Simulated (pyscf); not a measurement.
PySCF, gas phase, ωB97X-D3(BJ)/def2-SVP geometries.

Task: For `[OH][Zn][OH]` + `[H][H]` → `[OH2]` + `[OH][ZnH]`, a four-centre exchange (singlet surface; O–Zn, H–H broken, H–O, H–Zn formed), PBE/def2-TZVP gives ΔE‡ = 85.3 kJ/mol and ΔE = +8.3 kJ/mol (zero: the separated reactants). In which direction and how far do PBE0-D3(BJ)/def2-TZVP, M06-2X/def2-TZVP, ωB97M-D3(BJ)/def2-TZVP move these?

Result: PBE0-D3(BJ): ΔE‡ = 85.1 kJ/mol, ΔE = +3.3 kJ/mol; M06-2X: ΔE‡ = 91.1 kJ/mol, ΔE = +20.1 kJ/mol; ωB97M-D3(BJ): ΔE‡ = 95.4 kJ/mol, ΔE = +2.7 kJ/mol. PBE's barrier matches one of them and lies roughly 6 to 10 kJ/mol below the others. Its reaction energy lies among theirs. On the product side the descent ends in an adduct with a O–Zn contact (not fully relaxed), 57.0 kJ/mol under the separated species and 143.7 kJ/mol under the saddle at ωB97X-D3(BJ)/def2-TZVP. What is counted as broken (O–Zn) persists as a longer contact in the product adduct; parting that adduct is a step of its own. At the saddle there is also a short H–Zn contact that neither side keeps. This is the saddle that the search found; another between the same sides may lie lower. Elements up to Kr have no core potential and no relativistic terms here.
